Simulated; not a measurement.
Input file:

```yaml
crystal:
  periodic: [false, false, false]
  atoms:
    - {symbol: N, position_ang: [0.000000, 0.000000, 0.000000]}
    - {symbol: H, position_ang: [1.024021, 0.013755, -0.000070]}
    - {symbol: H, position_ang: [-0.523923, 0.879946, -0.002762]}
    - {symbol: H, position_ang: [-0.500098, -0.893701, 0.002832]}
basis:
  gaussian: {orbitals: 6-31G}
total_charge: 1
magnetization: {spin_polarized: true, initial_magnetization: 1}
correlation: {method: ccsdtq, electrons: outside_noble_gas}
accuracy: high
output: {forces: true}
```

```sh
$ dft run in.yaml --threads 1 --pin off --events-out ev --progress --plain --max-ram 2176MiB
```

Q: Roughly how long does this take on 1 thread of AMD EPYC 9R45, shared host, and how much host memory?

A: 59 s wall and 1.1 GiB.

```
348 factors; integrals over basis functions are off by at most 8.9e-9 eV
mean field evaluation 1: about -1518.3944 eV, gradient 2.0e1 eV
mean field evaluation 2: about -1518.3941 eV, gradient 2.0e1 eV
mean field evaluation 4: about -1519.9858 eV, gradient 1.0e0 eV
mean field evaluation 8: about -1519.9976 eV, gradient 5.2e-5 eV
mean field evaluation 16: about -1519.9887 eV, gradient 1.0e0 eV
mean field -1519.99762702 eV, -55.8588825016 hartree, gradient 1.3e-8 eV, S^2 0.759951; 0 other end points of the search recorded, 0 dependent functions left out
1 core orbitals not correlated: weight in the atoms' cores, before any rotation towards them, 1.000 or more for the frozen orbitals, at most 0.000 for the correlated occupied ones
reference -1519.99762702 eV, -55.8588825016 hartree; 4, 3 occupied and 10, 11 virtual orbitals, 348 factors
second order -2.36036617 eV of doubles, -0.00000000 eV of singles
cycle   1  -2.65376343 eV  change   -2.9e-1 eV  update   3.7e-2
cycle   2  -2.82096560 eV  change   -1.7e-1 eV  update   1.6e-2
cycle   3  -2.83329718 eV  change   -1.2e-2 eV  update   5.8e-3
cycle   4  -2.83730364 eV  change   -4.0e-3 eV  update   2.8e-3
cycle   5  -2.83913598 eV  change   -1.8e-3 eV  update   8.5e-4
cycle   6  -2.83895570 eV  change    1.8e-4 eV  update   2.1e-4
cycle   7  -2.83894742 eV  change    8.3e-6 eV  update   7.7e-5
cycle   8  -2.83897489 eV  change   -2.7e-5 eV  update   2.2e-5
cycle   9  -2.83897048 eV  change    4.4e-6 eV  update   6.7e-6
cycle  10  -2.83897041 eV  change    6.9e-8 eV  update   2.1e-6
cycle  11  -2.83896975 eV  change    6.6e-7 eV  update   8.0e-7
cycle  12  -2.83897013 eV  change   -3.8e-7 eV  update   2.4e-7
cycle  13  -2.83897021 eV  change   -8.2e-8 eV  update   5.7e-8
cycle  14  -2.83897022 eV  change   -1.5e-8 eV  update   2.3e-8
cycle  15  -2.83897021 eV  change    2.0e-8 eV  update   1.1e-8
cycle  16  -2.83897021 eV  change   -2.1e-9 eV  update   9.5e-9
cycle  17  -2.83897021 eV  change   -3.0e-9 eV  update   4.8e-9
cycle  18  -2.83897021 eV  change   -1.2e-9 eV  update   1.6e-9
cycle  19  -2.83897021 eV  change  -9.8e-10 eV  update  6.2e-10
cycle  20  -2.83897021 eV  change  -2.1e-10 eV  update  1.8e-10
the calculation of the forces begins
Total energy: -1522.83659723 eV, -55.9632127326 hartree
Atom 0 at     0.000000     0.000000     0.000000 Å, force     0.000009     0.000000    -0.000000 eV/Å
Atom 1 at     1.024021     0.013755    -0.000070 Å, force     0.229111     0.003078    -0.000016 eV/Å
Atom 2 at    -0.523923     0.879946    -0.002762 Å, force    -0.117225     0.196887    -0.000618 eV/Å
Atom 3 at    -0.500098    -0.893701     0.002832 Å, force    -0.111895    -0.199964     0.000634 eV/Å
Dipole moment:     0.000000     0.000000    -0.000000 e Å
```

Forces (eV/Å):
```
N    0.000  0.000  0.000
H    0.229  0.003  0.000
H   -0.117  0.197 -0.001
H   -0.112 -0.200  0.001
```
